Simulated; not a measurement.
# Pulling the pair apart

The pair of CH2O (SMILES C=O, atoms 1–4) and SO2 (SMILES O=S=O, atoms 5–7), both closed shells, in one local arrangement (a lower one may exist), relaxed at PBE0-D4/def2-TZVP:

C1  (0.024, -0.043, -1.358)
O2  (0.456, 0.891, -0.740)
H3  (0.213, -0.145, -2.441)
H4  (-0.576, -0.831, -0.866)
O5  (-1.118, -0.459, 1.406)
S6  (-0.143, 0.527, 1.789)
O7  (1.144, 0.060, 2.210)
(Å)

SO2 is shifted rigidly along the line between the mean atom positions of the two fragments (negative: closer). Counterpoise interaction energies in kJ/mol. Computed with an electronic-structure code (basis: def2-TZVPPD); correlated methods freeze the cores.

| shift (Å) | PBE0-D4 | HF | wB97M-V |
| --- | --- | --- | --- |
| -0.26 | -20.8 | 3.5 | -16.4 |
| -0.13 | -25.4 | -6.3 | -22.3 |
| 0.00 | -26.6 | -12.0 | -24.6 |
| 0.13 | -25.9 | -14.9 | -24.6 |
| 0.31 | -23.4 | -16.2 | -22.6 |
| 0.66 | -17.8 | -14.5 | -17.2 |
| 1.31 | -9.6 | -8.9 | -9.1 |
| 2.62 | -3.0 | -3.4 | -3.0 |

**Question.** What does CCSD(T) give at these shifts? (To be estimated.)

**Answer.** The calculation gives: -3.8, -12.3, -16.7, -18.5, -18.5, -15.3, -8.5, -2.8 kJ/mol. For zero shift, CCSD(T) at an estimated basis limit (MP2 extrapolated from triple and quadruple zeta, plus CCSD(T) − MP2 in triple zeta) gives -21.3 kJ/mol. These are counterpoise interaction energies, counted from the two frozen fragments.

The T1 diagnostic stays at or below 0.021.

For scale, one of the runs: CCSD(T)/def2-TZVPPD, 242 basis functions, launched by `dft run in.yaml --threads 4 --pin off --events-out ev --progress --plain --max-ram 9574MiB`. The run took 2.9 min on 4 CPU threads of an Arm Neoverse V1 (shared host), with 4.9 GiB of host memory at its peak.
